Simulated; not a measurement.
Elastic constant C11 of zinc-blende AgI (metastable phase) at several levels of theory

No measured value is used here.

```
level (code)     value (GPa)  cell (Å³/atom)
---------------  -----------  --------------
LDA               ?           31.98
PBE            30.5           36.38
PBEsol         38.9           33.55
```

Q: Complete the blanks.

A: 
- LDA, value (GPa): 46.4

Each level is taken at its own relaxed cell. The program's density-functional and Hartree–Fock values are scalar-relativistic unless marked +SOC, with PAW data made under PBE.
